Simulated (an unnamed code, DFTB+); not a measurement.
## Abstraction of H: C2H7N + C4H2N → C2H6N + C4H3N

Gas-phase species: C2H7N (dimethylamine) `CNC`, singlet; C4H2N (1-cyano propargyl radical) `C#C[CH]C#N`, doublet; C2H6N `C[N]C`, doublet; C4H3N `C#CCC#N`, singlet. A radical takes H: the energy is the difference in strength between the N–H bond broken and the C–H bond made.

Shapes, held fixed at every level: PBE0-D4/def2-TZVP. Programs: unnamed code, DFTB+ 25.1. The zero-point and thermal change to 298 K, harmonic and unscaled (PBE0-D4/def2-TZVP), is -3.1 kJ/mol.

```
                level            kind  ΔH(298 K) (kJ/mol) core time (sum over the molecules)
                DFTB1  semi-empirical                -1.3                                  –
        HF/def2-TZVPP    Hartree–Fock               +32.8                                  –
     SPW92/def2-TZVPP             LDA               +70.4                              9.9 s
    PBE-D4/def2-TZVPP             GGA               +58.7                               21 s
  B3LYP-D4/def2-TZVPP   global hybrid               +51.8                               23 s
  BHLYP-D4/def2-TZVPP   global hybrid               +41.1                               21 s
   PBE0-D4/def2-TZVPP   global hybrid               +49.8                               19 s
r2SCAN0-D4/def2-TZVPP   global hybrid               +49.0                               27 s
    B2PLYP/def2-TZVPP   double hybrid               +42.2                               33 s
```

B2PLYP/def2-TZVPP gives ΔH(298 K) = +42.2 kJ/mol; the levels span -1.3 to +70.4. They disagree on the sign: 8 of 9 are positive. The median of the levels is +49.0. No measured value is set beside it here. Spin contamination: C4H2N (⟨S²⟩ up to 1.11). Open shells run unrestricted. Core time is wall time times threads, on shared x86 and Arm servers, and rough.

Cost: 40 timed runs behind this (inputs of 7 to 10 atoms), on 1 to 4 threads of various AMD EPYC, Arm Neoverse and Intel Xeon processors (where recorded). For example: PBE0-D4/def2-TZVP vibrational analysis in the unnamed code (4 runs), 62 to 71 s each on 2 to 4 threads. Each time covers all that its run computed. Some hosts were shared, so the times are rough. The unnamed code was a development build.
